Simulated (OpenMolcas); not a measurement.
**CF4 (tetrafluoromethane), step by step**

Wanted: a single-point energy (UHF/aug-cc-pVDZ), then the energy (CASSCF(2,2)/aug-cc-pVDZ), then a single-point energy (CASPT2(2,2)/aug-cc-pVDZ), then a single-point energy, then a single-point energy (NEVPT2(2,2)/aug-cc-pVDZ) of CF4 (tetrafluoromethane). 

The results are computed with OpenMolcas 26.06.

### 1 The system as given

CF4: 5 atoms, total charge 0, spin state singlet. SMILES: `FC(F)(F)F`. The C2–F4 distance was set to 1.713 Å, away from the relaxed value.

Bond lengths: F1–C2 1.318 Å, C2–F3 1.318 Å, C2–F5 1.318 Å. Angles: F1–C2–F3 109.5°, F1–C2–F5 109.5°, F3–C2–F5 109.5°. A long bond or contact: C2–F4 1.713 Å.

### 2 A single-point energy at UHF/aug-cc-pVDZ (RICD fitting) (run 1)

Contents of step1.input:

```
* CF4 Hartree-Fock

&gateway
  baslib
  $CurrDir
  coord
  5
  angstrom
  F       -0.707905       0.256682       1.276860
  C        0.152195       0.216682       0.279060
  F        1.299695      -0.269918       0.707460
  F       -0.464000      -0.786000      -0.966200
  F        0.338795       1.434382      -0.189340
  basis
  aug-cc-pVDZ
  group
  NoSym
  ricd

&seward

&scf
  uhf
  scramble
  0.25
  prorbitals
  1
```

The basis set aug-cc-pVDZ is read from a file made from the Basis Set Exchange's data (not shown).

On the command line:

```sh
$ export MOLCAS_MEM=1860
$ pymolcas step1.input > step1.log
```

What it wrote:

```text
--- Start Module: gateway ---
[...]
--- Stop Module: gateway /rc=_RC_ALL_IS_WELL_ ---
--- Start Module: seward ---
[...]
      Basis functions          115
--- Stop Module: seward /rc=_RC_ALL_IS_WELL_ ---
[...]
--- Start Module: scf ---
[...]
       Convergence after  16 Iterations
[...]
::    Total SCF energy                               -435.6155222136
[...]
      Total spin, S                                     0.0000001366
[...]
      Dipole Moment (debye):
      Origin of the operator (angstrom)=    0.1215    0.1667    0.2170
                   X=  6.4050E-01               Y=  1.0427E+00               Z=  1.2947E+00           Total=  1.7815E+00
      Quadrupole Moment (debye*angstrom):
[...]
--- Stop Module: scf /rc=_RC_ALL_IS_WELL_ ---
[...]
```

Run time: 6.9 s. Hardware: 1 thread of Arm Neoverse V2, shared host; peak memory 0.088 GiB.

### 3 A single-point energy at CASSCF(2,2)/aug-cc-pVDZ (RICD fitting) (run 2)

Contents of step2.inp:

```
&GATEWAY
  BasLib
  $CurrDir
  Coord
  5
  angstrom
  F       -0.707905       0.256682       1.276860
  C        0.152195       0.216682       0.279060
  F        1.299695      -0.269918       0.707460
  F       -0.464000      -0.786000      -0.966200
  F        0.338795       1.434382      -0.189340
  Basis
  aug-cc-pVDZ
  Group
  NoSym
  RICD

&SEWARD

&RASSCF
  FileOrb
  $CurrDir/step1.UnaOrb
  Spin
  1
  Nactel
  2 0 0
  Inactive
  20
  Ras2
  2
  OrbListing
  Nothing
```

The basis set aug-cc-pVDZ is read from a file made from the Basis Set Exchange's data (not shown).

On the command line:

```sh
$ export MOLCAS_MEM=1860
$ pymolcas step2.inp > step2.log
```

What it wrote:

```text
--- Start Module: gateway ---
[...]
--- Stop Module: gateway /rc=_RC_ALL_IS_WELL_ ---
--- Start Module: seward ---
[...]
      Basis functions          115
--- Stop Module: seward /rc=_RC_ALL_IS_WELL_ ---
[...]
--- Start Module: rasscf ---
[...]
      Number of active orbitals                  2
[...]
      Spin quantum number                      0.0
[...]
      Active orbitals                            2
[...]
      Number of CSFs                             3
[...]
      Number of root(s) required                 1
[...]
      Convergence after 18 iterations
[...]
      printout of CI-coefficients larger than  0.05 for root  1
      energy=    -435.659521
      conf/sym  11     Coeff  Weight
             1  20   0.97927 0.95898
             3  02  -0.20254 0.04102
      Natural orbitals and occupation numbers for root  1
      sym 1:   1.917956   0.082044
      ************************************************************************************************************************
      *                                                    Final results                                                     *
[...]
::    RASSCF root number  1 Total energy:   -435.65952145
[...]
      Total electronic charge=   42.000000
      Total            charge=   -0.000000
[...]
      Dipole Moment (debye):
      Origin of the operator (angstrom)=    0.1215    0.1667    0.2170
                   X=  3.3441E-01               Y=  5.4458E-01               Z=  6.7618E-01           Total=  9.3039E-01
      Quadrupole Moment (debye*angstrom):
[...]
--- Stop Module: rasscf /rc=_RC_ALL_IS_WELL_ ---
[...]
```

Wall time 7.8 s (1 thread of Arm Neoverse V2, shared host); peak memory 0.095 GiB.

### 4 The energy at CASPT2(2,2)/aug-cc-pVDZ (RICD fitting) (run 3)

Contents of step3.inp:

```
&GATEWAY
BasLib
$CurrDir
Coord
5
angstrom
F       -0.707905       0.256682       1.276860
C        0.152195       0.216682       0.279060
F        1.299695      -0.269918       0.707460
F       -0.464000      -0.786000      -0.966200
F        0.338795       1.434382      -0.189340
Basis
aug-cc-pVDZ
Group
NoSym
RICD
&SEWARD
&RASSCF
FileOrb
$CurrDir/step2.RasOrb
Spin
1
Nactel
2 0 0
Inactive
20
Ras2
2
OrbListing
Nothing
&CASPT2
IPEA
0.25
Imaginary
0.1
Frozen
5
```

The basis set aug-cc-pVDZ is read from a file made from the Basis Set Exchange's data (not shown).

On the command line:

```sh
$ export MOLCAS_MEM=1860
$ pymolcas step3.inp > step3.log
```

What it wrote:

```text
--- Start Module: gateway ---
[...]
--- Stop Module: gateway /rc=_RC_ALL_IS_WELL_ ---
[...]
      Basis functions          115
[...]
--- Start Module: rasscf ---
[...]
      Number of active orbitals                  2
[...]
      Spin quantum number                      0.0
[...]
      Active orbitals                            2
[...]
      Number of CSFs                             3
[...]
      Number of root(s) required                 1
[...]
      Convergence after  4 iterations
[...]
      printout of CI-coefficients larger than  0.05 for root  1
      energy=    -435.659521
      conf/sym  11     Coeff  Weight
             1  20   0.97927 0.95898
             3  02  -0.20254 0.04102
      Natural orbitals and occupation numbers for root  1
      sym 1:   1.917953   0.082047
      ************************************************************************************************************************
      *                                                    Final results                                                     *
[...]
::    RASSCF root number  1 Total energy:   -435.65952145
[...]
      Total electronic charge=   42.000000
      Total            charge=   -0.000000
[...]
      Dipole Moment (debye):
      Origin of the operator (angstrom)=    0.1215    0.1667    0.2170
                   X=  3.3440E-01               Y=  5.4458E-01               Z=  6.7613E-01           Total=  9.3035E-01
      Quadrupole Moment (debye*angstrom):
[...]
--- Stop Module: rasscf /rc=_RC_ALL_IS_WELL_ ---
[...]
--- Start Module: caspt2 ---
[...]
      E2 (Variational):          -0.9155552373
      Total energy:            -436.5750766914
[...]
      Reference weight:           0.83097
[...]
::    CASPT2 Root  1     Total energy:   -436.57507669
[...]
--- Stop Module: caspt2 /rc=_RC_ALL_IS_WELL_ ---
[...]
```

It took 6.3 s on 1 thread of Arm Neoverse V2, shared host; peak memory 0.12 GiB.

### 5 A single-point energy at CASPT2[IPEA 0](2,2)/aug-cc-pVDZ (RICD fitting) (run 4)

Contents of step4.input:

```
>>> EXPORT MOLCAS_PRINT=2

&gateway
 baslib
 $CurrDir
 coord
 5
 angstrom
 F       -0.707905       0.256682       1.276860
 C        0.152195       0.216682       0.279060
 F        1.299695      -0.269918       0.707460
 F       -0.464000      -0.786000      -0.966200
 F        0.338795       1.434382      -0.189340
 basis
 aug-cc-pVDZ
 group
 NoSym
 ricd

&seward

&rasscf
 fileorb
 $CurrDir/step2.RasOrb
 spin
 1
 nactel
 2 0 0
 inactive
 20
 ras2
 2
 orblisting
 Nothing

&caspt2
 ipea
 0
 imaginary
 0.1
 frozen
 5
```

The basis set aug-cc-pVDZ is read from a file made from the Basis Set Exchange's data (not shown).

On the command line:

```sh
$ export MOLCAS_MEM=1860
$ pymolcas step4.input > step4.log
```

What it wrote:

```text
--- Start Module: gateway ---
[...]
--- Stop Module: gateway /rc=_RC_ALL_IS_WELL_ ---
[...]
      Basis functions          115
[...]
--- Start Module: rasscf ---
[...]
      Number of active orbitals                  2
[...]
      Spin quantum number                      0.0
[...]
      Active orbitals                            2
[...]
      Number of CSFs                             3
[...]
      Number of root(s) required                 1
[...]
      Convergence after  4 iterations
[...]
      printout of CI-coefficients larger than  0.05 for root  1
      energy=    -435.659521
      conf/sym  11     Coeff  Weight
             1  20   0.97927 0.95898
             3  02  -0.20254 0.04102
      Natural orbitals and occupation numbers for root  1
      sym 1:   1.917953   0.082047
      ************************************************************************************************************************
      *                                                    Final results                                                     *
[...]
::    RASSCF root number  1 Total energy:   -435.65952145
[...]
      Total electronic charge=   42.000000
      Total            charge=   -0.000000
[...]
      Dipole Moment (debye):
      Origin of the operator (angstrom)=    0.1215    0.1667    0.2170
                   X=  3.3440E-01               Y=  5.4458E-01               Z=  6.7613E-01           Total=  9.3035E-01
      Quadrupole Moment (debye*angstrom):
[...]
--- Stop Module: rasscf /rc=_RC_ALL_IS_WELL_ ---
[...]
--- Start Module: caspt2 ---
[...]
      E2 (Variational):          -0.9180195803
      Total energy:            -436.5775410344
[...]
      Reference weight:           0.82971
[...]
::    CASPT2 Root  1     Total energy:   -436.57754103
[...]
--- Stop Module: caspt2 /rc=_RC_ALL_IS_WELL_ ---
[...]
```

It took 6.3 s on 1 thread of Arm Neoverse V2, shared host; peak memory 0.12 GiB.

### 6 The energy at NEVPT2(2,2)/aug-cc-pVDZ (RICD fitting) (run 5)

Contents of step5.inp:

```
* CF4 NEVPT2
>>> EXPORT MOLCAS_PRINT=2

&GATEWAY
  BasLib
  $CurrDir
  Coord
  5
  angstrom
  F       -0.707905       0.256682       1.276860
  C        0.152195       0.216682       0.279060
  F        1.299695      -0.269918       0.707460
  F       -0.464000      -0.786000      -0.966200
  F        0.338795       1.434382      -0.189340
  Basis
  aug-cc-pVDZ
  Group
  NoSym
  RICD

&SEWARD

&RASSCF
  FileOrb
  $CurrDir/step2.RasOrb
  Spin
  1
  Nactel
  2 0 0
  Inactive
  20
  Ras2
  2
  OrbListing
  Nothing

&CASPT2
  SC-NEVPT2
  Frozen
  5
```

The basis set aug-cc-pVDZ is read from a file made from the Basis Set Exchange's data (not shown).

On the command line:

```sh
$ export MOLCAS_MEM=1860
$ pymolcas step5.inp > step5.log
```

What it wrote:

```text
--- Start Module: gateway ---
[...]
--- Stop Module: gateway /rc=_RC_ALL_IS_WELL_ ---
[...]
      Basis functions          115
[...]
--- Start Module: rasscf ---
[...]
      Number of active orbitals                  2
[...]
      Spin quantum number                      0.0
[...]
      Active orbitals                            2
[...]
      Number of CSFs                             3
[...]
      Number of root(s) required                 1
[...]
      Convergence after  4 iterations
[...]
      printout of CI-coefficients larger than  0.05 for root  1
      energy=    -435.659521
      conf/sym  11     Coeff  Weight
             1  20   0.97927 0.95898
             3  02  -0.20254 0.04102
      Natural orbitals and occupation numbers for root  1
      sym 1:   1.917953   0.082047
      ************************************************************************************************************************
      *                                                    Final results                                                     *
[...]
::    RASSCF root number  1 Total energy:   -435.65952145
[...]
      Total electronic charge=   42.000000
      Total            charge=   -0.000000
[...]
      Dipole Moment (debye):
      Origin of the operator (angstrom)=    0.1215    0.1667    0.2170
                   X=  3.3440E-01               Y=  5.4458E-01               Z=  6.7613E-01           Total=  9.3035E-01
      Quadrupole Moment (debye*angstrom):
[...]
--- Stop Module: rasscf /rc=_RC_ALL_IS_WELL_ ---
[...]
--- Start Module: caspt2 ---
[...]
      E2 (Variational):          -0.9138669924
[...]
      E2 (Variational):          -0.9136559391
      Total energy:            -436.5731773932
[...]
      Reference weight:           0.83144
[...]
::    SC-NEVPT2 Root  1     Total energy:   -436.57317739
[...]
--- Stop Module: caspt2 /rc=_RC_ALL_IS_WELL_ ---
[...]
```

Run time: 5.4 s. Hardware: 1 thread of Arm Neoverse V2, shared host; peak memory 0.12 GiB.

### 7 What came out

```
                                                              quantity          value
                                  run 1, UHF/aug-cc-pVDZ: total energy  -435.61552 Eh
                                 run 1, UHF/aug-cc-pVDZ: dipole moment         1.78 D
                                   run 1, UHF/aug-cc-pVDZ: HOMO energy      -17.09 eV
                                   run 1, UHF/aug-cc-pVDZ: LUMO energy        1.83 eV
                                 run 1, UHF/aug-cc-pVDZ: HOMO–LUMO gap       18.92 eV
                          run 2, CASSCF(2,2)/aug-cc-pVDZ: total energy  -435.65952 Eh
        run 2, CASSCF(2,2)/aug-cc-pVDZ: dipole moment (CASSCF density)         0.93 D
                          run 3, CASPT2(2,2)/aug-cc-pVDZ: total energy  -436.57508 Eh
        run 3, CASPT2(2,2)/aug-cc-pVDZ: dipole moment (CASSCF density)         0.93 D
                  run 4, CASPT2[IPEA 0](2,2)/aug-cc-pVDZ: total energy  -436.57754 Eh
run 4, CASPT2[IPEA 0](2,2)/aug-cc-pVDZ: dipole moment (CASSCF density)         0.93 D
                          run 5, NEVPT2(2,2)/aug-cc-pVDZ: total energy  -436.57318 Eh
        run 5, NEVPT2(2,2)/aug-cc-pVDZ: dipole moment (CASSCF density)         0.93 D
```

Mulliken charges (run 1, UHF/aug-cc-pVDZ) run from -0.57 on F4 to +1.95 on C2; in a basis this large or diffuse they mean little. Mulliken charges (run 2, CASSCF(2,2)/aug-cc-pVDZ) run from -0.48 on F1 to +1.88 on C2; in a basis this large or diffuse they mean little. Mulliken charges (run 3, CASPT2(2,2)/aug-cc-pVDZ) of the CASSCF density run from -0.48 on F1 to +1.88 on C2; in a basis this large or diffuse they mean little. Mulliken charges (run 4, CASPT2[IPEA 0](2,2)/aug-cc-pVDZ) of the CASSCF density run from -0.48 on F1 to +1.88 on C2; in a basis this large or diffuse they mean little.
